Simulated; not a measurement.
The input, for the program:

```yaml
crystal:
  periodic: [false, false, false]
  atoms:
    - {symbol: B, position_ang: [0.000000, 0.000000, 1.408500]}
    - {symbol: B, position_ang: [0.000000, 0.000000, -1.408500]}
    - {symbol: H, position_ang: [0.000000, 0.000000, 2.584234]}
    - {symbol: H, position_ang: [0.000000, 0.000000, -2.584234]}
basis:
  gaussian: {orbitals: aug-cc-pVDZ}
magnetization: {spin_polarized: true, initial_magnetization: 0}
correlation: {method: ccsd_t, electrons: valence}
```

```sh
$ dft run in.yaml --threads 1 --pin off --events-out ev --progress --plain --max-ram 2393MiB
```

Output:

```
630 factors; integrals over basis functions are off by at most 6.1e-4 eV
mean field evaluation 1: about -1365.4222 eV, gradient 7.1e0 eV
mean field evaluation 2: about -1365.4213 eV, gradient 7.0e0 eV
mean field evaluation 4: about -1366.0239 eV, gradient 4.4e-1 eV
mean field evaluation 8: about -1366.0297 eV, gradient 7.6e-4 eV
mean field evaluation 16: about -1367.2332 eV, gradient 5.0e-1 eV
mean field evaluation 32: about -1365.9385 eV, gradient 2.3e0 eV
mean field evaluation 64: about -1361.0020 eV, gradient 4.3e-2 eV
mean field evaluation 96: about -1363.9315 eV, gradient 1.8e0 eV
mean field evaluation 128: about -1364.4346 eV, gradient 7.1e0 eV
mean field evaluation 160: about -1367.1055 eV, gradient 7.7e-1 eV
...
mean field evaluation 736: about -1355.0670 eV, gradient 1.8e0 eV
mean field evaluation 768: about -1366.6835 eV, gradient 7.8e-1 eV
mean field evaluation 800: about -1366.6312 eV, gradient 1.0e-3 eV
mean field evaluation 832: about -1356.1952 eV, gradient 1.7e-3 eV
mean field evaluation 864: about -1365.4061 eV, gradient 2.9e-2 eV
mean field -1367.24413767 eV, -50.2452953082 hartree, gradient 1.1e-6 eV, S^2 1.324194; 25 other end points of the search recorded, 0 dependent functions left out
determinant -1367.24413767 eV, -50.2452953082 hartree, with singles and doubles -1371.24213581 eV, -50.3922190299 hartree
determinant -1367.01577724 eV, -50.2369032169 hartree, with singles and doubles -1370.46574779 eV, -50.3636872962 hartree
determinant -1366.94875541 eV, -50.2344402102 hartree, with singles and doubles -1370.40807922 eV, -50.3615680155 hartree
determinant -1366.84577067 eV, -50.2306555908 hartree, with singles and doubles -1371.06209628 eV, -50.3856026989 hartree
determinant -1365.40487250 eV, -50.1777035598 hartree, with singles and doubles -1370.49376229 eV, -50.3647168102 hartree
determinant -1364.11031946 eV, -50.1301296130 hartree, with singles and doubles -1369.48500850 eV, -50.3276457920 hartree
determinant -1363.66697217 eV, -50.1138369007 hartree, with singles and doubles -1367.81304381 eV, -50.2662022230 hartree
determinant -1362.37406175 eV, -50.0663233191 hartree, with singles and doubles -1369.23935259 eV, -50.3186181039 hartree
determinant -1361.00203771 eV, -50.0159023655 hartree, with singles and doubles -1368.10309048 eV, -50.2768612417 hartree
determinant -1367.24413767 eV, -50.2452953082 hartree, with singles and doubles -1371.32518817 eV, -50.3952711476 hartree
determinant -1366.84577067 eV, -50.2306555908 hartree, with singles and doubles -1371.33298650 eV, -50.3955577308 hartree
determinant -1366.63121250 eV, -50.2227707235 hartree, with singles and doubles -1371.21601492 eV, -50.3912591048 hartree
determinant -1366.63121250 eV, -50.2227707235 hartree, with singles and doubles -1371.31648830 eV, -50.3949514334 hartree
determinant -1366.02969665 eV, -50.2006654236 hartree, with singles and doubles -1371.36822034 eV, -50.3968525507 hartree
determinant -1360.37101846 eV, -49.9927128357 hartree, with singles and doubles -1368.29507258 eV, -50.2839164535 hartree
2 core orbitals not correlated: weight in the atoms' cores, before any rotation towards them, 1.000 or more for the frozen orbitals, at most 0.000 for the correlated occupied ones
reference -1367.24413767 eV, -50.2452953082 hartree; 4, 4 occupied and 58, 58 virtual orbitals, 630 factors
second order -2.73479937 eV of doubles, -0.00000000 eV of singles
cycle   1  -4.08105109 eV  change   -5.9e-7 eV  update   3.6e-6
cycle   2  -4.08105204 eV  change   -9.5e-7 eV  update   3.0e-6
cycle   3  -4.08105337 eV  change   -1.3e-6 eV  update   2.4e-6
cycle   4  -4.08105433 eV  change   -9.6e-7 eV  update   1.8e-6
cycle   5  -4.08105520 eV  change   -8.7e-7 eV  update   1.4e-6
perturbative correction -0.10653489 eV, -0.0039150850 hartree
Total energy: -1371.43172776 eV, -50.3991864054 hartree
```

The T1 diagnostic is 0.102.

Ran on 1 thread of Intel Xeon Platinum 8375C, shared host: 22 s wall, 0.26 GiB peak host memory.
